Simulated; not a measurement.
Program: an electronic-structure code.

The input (input.yaml):

```yaml
crystal:
  periodic: [false, false, false]
  atoms:
    - { symbol: H, position_ang: [-0.6613, -0.008, -0.4399] }
    - { symbol: C, position_ang: [0.4962, 0.0541, 0.3229] }
    - { symbol: F, position_ang: [0.7442, -1.1995, 0.7245] }
    - { symbol: Cl, position_ang: [-2.1082, 0.0546, -1.4286] }
    - { symbol: H, position_ang: [0.2564, 0.6906, 1.1684] }
    - { symbol: H, position_ang: [-0.5113, 0.092, -0.4399] }
magnetization:
  spin_polarized: true
  initial_magnetization: 1
basis:
  gaussian: { orbitals: def2-SVP }
hamiltonian:
  xc: pbe
  dispersion: d4
md:
  timestep: 0.5
  n_steps: 25
  ensemble: nve
  temperature: 100.0
  initial_velocities: maxwell_boltzmann
  seed: 456944
```

Run as:

```bash
$ dft run input.yaml --threads 1 --pin off --max-ram 2048MiB --backend cpu --events-out ev --progress --plain --runs-dir out
```

Task: What happens when this is run, and what is wrong with the input?

Result: The last atom was typed 0.18 Å from the first. The program accepted the input, but its numbers aren't properties of this system. All steps were run.

```
md step     0: t =     0.00 fs  T =   100.0 K  F+E_penalty+E_count = -16260.46761252 eV  E_kin = 0.051704 eV  conserved = -16260.41590852 eV  (93 SCF iters)
md step     1: t =     0.50 fs  T = 192558.7 K  F+E_penalty+E_count = -16305.96079306 eV  E_kin = 99.560555 eV  conserved = -16206.40023835 eV  (38 SCF iters)
[... lines left out ...]
Total energy: -16298.92483710 eV, -598.9744399555 hartree
Atom 0 at   -10.897064    -6.464795    -0.930822 Å, force     0.000009     0.000006     0.000002 eV/Å
Atom 1 at     0.468506     0.024794     0.358698 Å, force    -0.966571     0.245754    -1.534747 eV/Å
Atom 2 at     0.764952    -1.154471     0.710019 Å, force     0.227656    -0.968680     0.085280 eV/Å
Atom 3 at    -2.096470     0.047997    -1.409417 Å, force     1.041372    -0.010167     0.741294 eV/Å
Atom 4 at     0.247223     0.616642     1.256424 Å, force    -0.302458     0.733093     0.708167 eV/Å
Atom 5 at     9.259992     6.355500    -0.865259 Å, force    -0.000008    -0.000006     0.000004 eV/Å
Dipole moment:     0.590761    -0.017533     0.690415 e Å
```

Time and hardware: the PBE-D4/def2-SVP dynamics run behind this (6 atoms in its input) needed 68 s (wall time) on one thread of Arm Neoverse V1, with a peak memory of 0.13 GiB. The host was shared with other jobs. The program was a development build.
